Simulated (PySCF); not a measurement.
# H···CH3O: magnetic exchange, part 2 of 2

PySCF 2.14.0. Atoms count from 0.

### Step 4. Magnetic exchange: PBE0/def2-TZVP

The job: settings as JSON, then the geometry in Å.

```
{"job": {"kind": "bs", "xc": "PBE0", "grid": 1, "basis": "def2-TZVP", "rks": true}, "charge": 0, "high_spin_multiplicity": 3, "spin_sites": [[[0], 1], [[1, 2, 3, 4, 5], 1]]}
H     -1.166800     0.030600    -0.008400
O      0.233200     0.030600     1.301100
C      0.233300     0.032700    -0.010500
H      1.090700    -0.563300    -0.402300
H     -0.623600    -0.563800    -0.402600
H      0.233200     1.033200    -0.477400
```

Level: PBE0/def2-TZVP high-spin, broken-symmetry and restricted single points, gas phase.

Log:

```text
high-spin state, multiplicity 3
final grid: 20248 points
cycle   1  E = -115.3848955209  dE = -1.383e-02  |g| = 4.844e-02  |ddm| = 3.124e-01
cycle   2  E = -115.3852828974  dE = -3.874e-04  |g| = 4.827e-02  |ddm| = 2.052e-01
cycle   3  E = -115.3863315906  dE = -1.049e-03  |g| = 6.580e-03  |ddm| = 8.408e-02
cycle   4  E = -115.3863672698  dE = -3.568e-05  |g| = 5.896e-03  |ddm| = 1.870e-02
cycle   5  E = -115.3863910274  dE = -2.376e-05  |g| = 1.483e-03  |ddm| = 1.545e-02
cycle   6  E = -115.3864023585  dE = -1.133e-05  |g| = 1.294e-03  |ddm| = 6.490e-03
cycle   7  E = -115.3864147257  dE = -1.237e-05  |g| = 1.144e-03  |ddm| = 5.910e-03
cycle   8  E = -115.3864463879  dE = -3.166e-05  |g| = 6.811e-04  |ddm| = 2.118e-02
cycle   9  E = -115.3864588339  dE = -1.245e-05  |g| = 2.989e-04  |ddm| = 1.802e-02
cycle  10  E = -115.3864597221  dE = -8.881e-07  |g| = 1.046e-04  |ddm| = 4.020e-03
cycle  11  E = -115.3864599097  dE = -1.876e-07  |g| = 2.557e-05  |ddm| = 2.690e-03
cycle  12  E = -115.3864599112  dE = -1.497e-09  |g| = 7.037e-06  |ddm| = 2.235e-04
converged SCF energy = -115.3864599112

broken-symmetry state, M_S = 0, start: spins of the second site flipped
final grid: 20248 points
cycle   1  E = -115.3492095447  dE =  2.941e-02  |g| = 4.521e-01  |ddm| = 2.267e+00
cycle   2  E = -113.7632424038  dE =  1.586e+00  |g| = 1.678e+00  |ddm| = 4.011e+00
cycle   3  E = -115.4408780450  dE = -1.678e+00  |g| = 1.260e-01  |ddm| = 3.817e+00
cycle   4  E = -115.4499443593  dE = -9.066e-03  |g| = 2.192e-02  |ddm| = 2.380e-01
cycle   5  E = -115.4502408051  dE = -2.964e-04  |g| = 9.959e-03  |ddm| = 4.379e-02
cycle   6  E = -115.4503090848  dE = -6.828e-05  |g| = 2.870e-03  |ddm| = 1.427e-02
cycle   7  E = -115.4503216969  dE = -1.261e-05  |g| = 1.612e-03  |ddm| = 9.273e-03
cycle   8  E = -115.4503268090  dE = -5.112e-06  |g| = 5.801e-04  |ddm| = 6.983e-03
cycle   9  E = -115.4503289005  dE = -2.091e-06  |g| = 4.034e-04  |ddm| = 5.394e-03
cycle  10  E = -115.4503299250  dE = -1.025e-06  |g| = 1.693e-04  |ddm| = 4.745e-03
cycle  11  E = -115.4503301875  dE = -2.625e-07  |g| = 1.081e-04  |ddm| = 3.285e-03
cycle  12  E = -115.4503302006  dE = -1.311e-08  |g| = 3.671e-05  |ddm| = 3.788e-04
cycle  13  E = -115.4503302095  dE = -8.930e-09  |g| = 1.247e-05  |ddm| = 5.791e-04
converged SCF energy = -115.4503302095

<S^2> high spin = 2.0069, broken symmetry = 0.0000
E(HS) - E(BS) = 14017.91 cm-1
J_noodleman = -14017.91 cm-1
J_unprojected = -7008.96 cm-1
J_yamaguchi = -6984.86 cm-1

restricted closed-shell singlet
final grid: 20248 points
cycle   1  E = -113.1630350256  dE =  2.143e+00  |g| = 2.720e+00  |ddm| = 8.148e+00
cycle   2  E = -111.5481446554  dE =  1.615e+00  |g| = 4.699e+00  |ddm| = 8.474e+00
cycle   3  E = -114.8670890624  dE = -3.319e+00  |g| = 1.641e+00  |ddm| = 1.498e+00
cycle   4  E = -115.3899215049  dE = -5.228e-01  |g| = 5.163e-01  |ddm| = 8.966e-01
cycle   5  E = -115.4474959846  dE = -5.757e-02  |g| = 9.797e-02  |ddm| = 5.851e-01
cycle   6  E = -115.4500977481  dE = -2.602e-03  |g| = 2.695e-02  |ddm| = 1.563e-01
cycle   7  E = -115.4502755155  dE = -1.778e-04  |g| = 1.361e-02  |ddm| = 5.274e-02
cycle   8  E = -115.4503204526  dE = -4.494e-05  |g| = 5.937e-03  |ddm| = 1.552e-02
cycle   9  E = -115.4503292016  dE = -8.749e-06  |g| = 1.695e-03  |ddm| = 9.931e-03
cycle  10  E = -115.4503301957  dE = -9.942e-07  |g| = 1.813e-04  |ddm| = 4.501e-03
cycle  11  E = -115.4503302092  dE = -1.350e-08  |g| = 5.575e-05  |ddm| = 4.997e-04
cycle  12  E = -115.4503302104  dE = -1.192e-09  |g| = 1.035e-05  |ddm| = 1.286e-04
converged SCF energy = -115.4503302104
```

It took 5.3 s on 1 thread of Intel Xeon Platinum 8259CL at 2.50GHz, shared host; peak memory 0.25 GiB.

The broken-symmetry state collapsed to a closed shell, so its J has no meaning.

In short:

```csv
quantity,value
closed shell less high spin,-40.1 kcal/mol
```

### Step 5. Magnetic exchange: LDA/def2-TZVP, X2C in methanol

The job: settings as JSON, then the geometry in Å.

```
{"job": {"kind": "bs", "xc": "LDA", "grid": 1, "basis": "def2-TZVP", "rks": true, "x2c": true, "solvent": "methanol"}, "charge": 0, "high_spin_multiplicity": 3, "spin_sites": [[[0], 1], [[1, 2, 3, 4, 5], 1]]}
H     -1.166800     0.030600    -0.008400
O      0.233200     0.030600     1.301100
C      0.233300     0.032700    -0.010500
H      1.090700    -0.563300    -0.402300
H     -0.623600    -0.563800    -0.402600
H      0.233200     1.033200    -0.477400
```

Level: LDA/def2-TZVP high-spin, broken-symmetry and restricted single points, scalar X2C, IEF-PCM methanol.

Log:

```text
high-spin state, multiplicity 3
final grid: 20248 points
cycle   1  E = -114.5935013164  dE =  2.977e-01  |g| = 3.707e-01  |ddm| = 2.296e+00
cycle   2  E = -114.3933122521  dE =  2.002e-01  |g| = 8.018e-01  |ddm| = 1.303e+00
cycle   3  E = -114.6506939723  dE = -2.574e-01  |g| = 5.101e-02  |ddm| = 8.517e-01
cycle   4  E = -114.6507697808  dE = -7.581e-05  |g| = 5.232e-02  |ddm| = 1.487e-01
cycle   5  E = -114.6519870477  dE = -1.217e-03  |g| = 4.651e-03  |ddm| = 9.972e-02
cycle   6  E = -114.6519958339  dE = -8.786e-06  |g| = 1.141e-03  |ddm| = 1.035e-02
cycle   7  E = -114.6519964784  dE = -6.445e-07  |g| = 3.164e-04  |ddm| = 2.873e-03
cycle   8  E = -114.6519965300  dE = -5.158e-08  |g| = 7.615e-05  |ddm| = 6.598e-04
cycle   9  E = -114.6519965352  dE = -5.143e-09  |g| = 4.725e-05  |ddm| = 3.258e-04
converged SCF energy = -114.6519965352

broken-symmetry state, M_S = 0, start: spins of the second site flipped
final grid: 20248 points
cycle   1  E = -114.6747865958  dE = -2.754e-02  |g| = 4.296e-01  |ddm| = 2.399e+00
cycle   2  E = -113.0696584855  dE =  1.605e+00  |g| = 1.658e+00  |ddm| = 3.086e+00
cycle   3  E = -114.7439685016  dE = -1.674e+00  |g| = 1.314e-01  |ddm| = 2.988e+00
cycle   4  E = -114.7498172786  dE = -5.849e-03  |g| = 6.856e-02  |ddm| = 1.454e-01
cycle   5  E = -114.7520213681  dE = -2.204e-03  |g| = 1.193e-02  |ddm| = 6.292e-02
cycle   6  E = -114.7520940492  dE = -7.268e-05  |g| = 2.398e-03  |ddm| = 1.821e-02
cycle   7  E = -114.7520971550  dE = -3.106e-06  |g| = 4.231e-04  |ddm| = 2.853e-03
cycle   8  E = -114.7520972744  dE = -1.194e-07  |g| = 6.034e-05  |ddm| = 6.123e-04
cycle   9  E = -114.7520972763  dE = -1.899e-09  |g| = 1.207e-05  |ddm| = 8.390e-05
converged SCF energy = -114.7520972763

<S^2> high spin = 2.0023, broken symmetry = 0.0000
E(HS) - E(BS) = 21969.57 cm-1
J_noodleman = -21969.57 cm-1
J_unprojected = -10984.79 cm-1
J_yamaguchi = -10972.25 cm-1

restricted closed-shell singlet
final grid: 20248 points
cycle   1  E = -112.9188802810  dE =  1.741e+00  |g| = 2.447e+00  |ddm| = 4.699e+00
cycle   2  E = -111.0248148220  dE =  1.894e+00  |g| = 4.740e+00  |ddm| = 5.356e+00
cycle   3  E = -114.1729051522  dE = -3.148e+00  |g| = 1.723e+00  |ddm| = 1.397e+00
cycle   4  E = -114.6849339484  dE = -5.120e-01  |g| = 5.922e-01  |ddm| = 7.899e-01
cycle   5  E = -114.7497288969  dE = -6.479e-02  |g| = 1.043e-01  |ddm| = 4.642e-01
cycle   6  E = -114.7520120463  dE = -2.283e-03  |g| = 1.926e-02  |ddm| = 1.132e-01
cycle   7  E = -114.7520870492  dE = -7.500e-05  |g| = 6.586e-03  |ddm| = 2.608e-02
cycle   8  E = -114.7520964497  dE = -9.400e-06  |g| = 1.855e-03  |ddm| = 6.587e-03
cycle   9  E = -114.7520972319  dE = -7.822e-07  |g| = 3.967e-04  |ddm| = 1.524e-03
cycle  10  E = -114.7520972763  dE = -4.435e-08  |g| = 2.516e-05  |ddm| = 3.657e-04
cycle  11  E = -114.7520972764  dE = -1.518e-10  |g| = 1.259e-05  |ddm| = 4.709e-05
converged SCF energy = -114.7520972764
```

Run time: 2.9 s. Hardware: 1 thread of Intel Xeon Platinum 8259CL at 2.50GHz, shared host; peak memory 0.26 GiB.

The broken-symmetry state collapsed to a closed shell, so its J has no meaning.

In short:

```
                   quantity           value
closed shell less high spin  -62.8 kcal/mol
```

### Step 6. Magnetic exchange: HF/def2-TZVP in water

The job: settings as JSON, then the geometry in Å.

```
{"job": {"kind": "bs", "xc": "HF", "basis": "def2-TZVP", "rks": true, "solvent": "water"}, "charge": 0, "high_spin_multiplicity": 3, "spin_sites": [[[0], 1], [[1, 2, 3, 4, 5], 1]]}
H     -1.166800     0.030600    -0.008400
O      0.233200     0.030600     1.301100
C      0.233300     0.032700    -0.010500
H      1.090700    -0.563300    -0.402300
H     -0.623600    -0.563800    -0.402600
H      0.233200     1.033200    -0.477400
```

With the program's defaults for keys left out, this is: HF/def2-TZVP high-spin, broken-symmetry and restricted single points, IEF-PCM water.

Log:

```text
high-spin state, multiplicity 3
final grid: 43904 points
cycle   1  E = -114.7127929120  dE =  4.197e-01  |g| = 4.224e-01  |ddm| = 3.493e+00
cycle   2  E = -114.8076232726  dE = -9.483e-02  |g| = 3.125e-01  |ddm| = 1.504e+00
cycle   3  E = -114.8481398507  dE = -4.052e-02  |g| = 8.566e-02  |ddm| = 2.484e-01
cycle   4  E = -114.8624044572  dE = -1.426e-02  |g| = 3.808e-02  |ddm| = 3.593e-01
cycle   5  E = -114.8656873727  dE = -3.283e-03  |g| = 1.509e-02  |ddm| = 1.967e-01
cycle   6  E = -114.8661130493  dE = -4.257e-04  |g| = 6.762e-03  |ddm| = 6.739e-02
cycle   7  E = -114.8661992163  dE = -8.617e-05  |g| = 3.062e-03  |ddm| = 3.516e-02
cycle   8  E = -114.8662301270  dE = -3.091e-05  |g| = 2.400e-03  |ddm| = 1.359e-02
cycle   9  E = -114.8662569666  dE = -2.684e-05  |g| = 2.234e-03  |ddm| = 7.312e-03
cycle  10  E = -114.8662908388  dE = -3.387e-05  |g| = 2.141e-03  |ddm| = 7.316e-03
cycle  11  E = -114.8663741570  dE = -8.332e-05  |g| = 1.934e-03  |ddm| = 1.751e-02
cycle  12  E = -114.8665619607  dE = -1.878e-04  |g| = 1.928e-03  |ddm| = 5.204e-02
cycle  13  E = -114.8665617619  dE =  1.989e-07  |g| = 1.757e-03  |ddm| = 4.359e-04
cycle  14  E = -114.8666612718  dE = -9.951e-05  |g| = 2.810e-03  |ddm| = 5.853e-02
cycle  15  E = -114.8666637584  dE = -2.487e-06  |g| = 1.122e-03  |ddm| = 3.539e-03
cycle  16  E = -114.8666741765  dE = -1.042e-05  |g| = 8.661e-04  |ddm| = 2.064e-02
cycle  17  E = -114.8666748805  dE = -7.040e-07  |g| = 3.084e-04  |ddm| = 3.038e-03
cycle  18  E = -114.8666749638  dE = -8.329e-08  |g| = 8.599e-05  |ddm| = 9.524e-04
cycle  19  E = -114.8666749706  dE = -6.861e-09  |g| = 7.382e-05  |ddm| = 5.540e-04
converged SCF energy = -114.8666749706

broken-symmetry state, M_S = 0, start: spins of the second site flipped
final grid: 43904 points
cycle   1  E = -114.8630452736  dE = -9.878e-03  |g| = 4.126e-02  |ddm| = 1.550e-01
cycle   2  E = -114.8646083670  dE = -1.563e-03  |g| = 1.814e-02  |ddm| = 5.826e-02
cycle   3  E = -114.8652493467  dE = -6.410e-04  |g| = 7.687e-03  |ddm| = 5.901e-02
cycle   4  E = -114.8654420722  dE = -1.927e-04  |g| = 4.970e-03  |ddm| = 4.723e-02
cycle   5  E = -114.8655604893  dE = -1.184e-04  |g| = 3.419e-03  |ddm| = 4.661e-02
cycle   6  E = -114.8656331270  dE = -7.264e-05  |g| = 3.138e-03  |ddm| = 3.317e-02
cycle   7  E = -114.8656788344  dE = -4.571e-05  |g| = 3.063e-03  |ddm| = 1.658e-02
cycle   8  E = -114.8657403620  dE = -6.153e-05  |g| = 3.010e-03  |ddm| = 1.818e-02
cycle   9  E = -114.8658402222  dE = -9.986e-05  |g| = 2.935e-03  |ddm| = 2.392e-02
cycle  10  E = -114.8660490823  dE = -2.089e-04  |g| = 2.756e-03  |ddm| = 4.344e-02
cycle  11  E = -114.8663791612  dE = -3.301e-04  |g| = 2.843e-03  |ddm| = 7.419e-02
cycle  12  E = -114.8664049462  dE = -2.579e-05  |g| = 3.262e-03  |ddm| = 7.415e-03
cycle  13  E = -114.8667198452  dE = -3.149e-04  |g| = 2.404e-02  |ddm| = 2.542e-01
cycle  14  E = -114.8667800250  dE = -6.018e-05  |g| = 2.097e-02  |ddm| = 1.748e-02
cycle  15  E = -114.8667892556  dE = -9.231e-06  |g| = 2.077e-02  |ddm| = 3.760e-03
cycle  16  E = -114.8668459093  dE = -5.665e-05  |g| = 1.851e-02  |ddm| = 5.649e-03
cycle  17  E = -114.8670688580  dE = -2.229e-04  |g| = 7.835e-03  |ddm| = 5.297e-02
cycle  18  E = -114.8671344370  dE = -6.558e-05  |g| = 2.784e-03  |ddm| = 3.636e-02
cycle  19  E = -114.8671602583  dE = -2.582e-05  |g| = 7.656e-04  |ddm| = 3.010e-02
cycle  20  E = -114.8671787353  dE = -1.848e-05  |g| = 1.516e-03  |ddm| = 4.368e-02
cycle  21  E = -114.8671885941  dE = -9.859e-06  |g| = 2.859e-04  |ddm| = 3.611e-02
cycle  22  E = -114.8671904412  dE = -1.847e-06  |g| = 2.735e-04  |ddm| = 2.249e-02
cycle  23  E = -114.8671906479  dE = -2.066e-07  |g| = 6.399e-05  |ddm| = 6.661e-03
cycle  24  E = -114.8671906588  dE = -1.096e-08  |g| = 2.103e-05  |ddm| = 2.291e-03
cycle  25  E = -114.8671906576  dE =  1.227e-09  |g| = 9.712e-06  |ddm| = 1.073e-03
converged SCF energy = -114.8671906576

<S^2> high spin = 2.0168, broken symmetry = 0.9525
E(HS) - E(BS) = 113.18 cm-1
J_noodleman = -113.18 cm-1
J_unprojected = -56.59 cm-1
J_yamaguchi = -106.34 cm-1

restricted closed-shell singlet
final grid: 43904 points
cycle   1  E = -114.8567152486  dE = -7.335e-02  |g| = 6.072e-01  |ddm| = 9.632e-01
cycle   2  E = -114.8871780278  dE = -3.046e-02  |g| = 4.492e-01  |ddm| = 6.028e-01
cycle   3  E = -114.9178024593  dE = -3.062e-02  |g| = 1.566e-02  |ddm| = 2.161e-01
cycle   4  E = -114.9179469070  dE = -1.444e-04  |g| = 5.950e-03  |ddm| = 2.470e-02
cycle   5  E = -114.9179716506  dE = -2.474e-05  |g| = 2.039e-03  |ddm| = 1.205e-02
cycle   6  E = -114.9179752389  dE = -3.588e-06  |g| = 5.475e-04  |ddm| = 4.681e-03
cycle   7  E = -114.9179756960  dE = -4.572e-07  |g| = 1.714e-04  |ddm| = 1.893e-03
cycle   8  E = -114.9179757415  dE = -4.545e-08  |g| = 4.160e-05  |ddm| = 6.474e-04
cycle   9  E = -114.9179757435  dE = -1.971e-09  |g| = 8.484e-06  |ddm| = 1.505e-04
converged SCF energy = -114.9179757435
```

It took 3.4 s on 1 thread of Intel Xeon Platinum 8259CL at 2.50GHz, shared host; peak memory 0.26 GiB.

J and the spin gap of this run are not to be taken as properties: a closed-shell solution lies below the broken-symmetry one.

From this job:

| quantity | value |
| --- | --- |
| closed shell less high spin | -32.2 kcal/mol |

### Step 7. The levels compared

J for H = −2J S1·S2; the gap is low spin less high spin (projected; unprojected where the broken-symmetry state collapsed; or NEVPT2):

```
step                           level  geometry  J (cm⁻¹)  gap (kcal/mol)   time
   4                  PBE0/def2-TZVP       one         –           -40.1  5.3 s
   5  LDA/def2-TZVP, X2C in methanol       one         –           -62.8  2.9 s
```

### Step 8. Summary of results

The summary covers parts 1 to 2.

```
         quantity                          value
exchange coupling  no level gives a usable value
```

What this shows: Step 2 is set aside for J and the spin gap: root 1 of multiplicity 1 falls 72 kcal/mol below the states compared once NEVPT2 is added, so the orbitals were not made for the lowest state. Step 3 is set aside for J and the spin gap: a closed-shell solution lies below the broken-symmetry one.
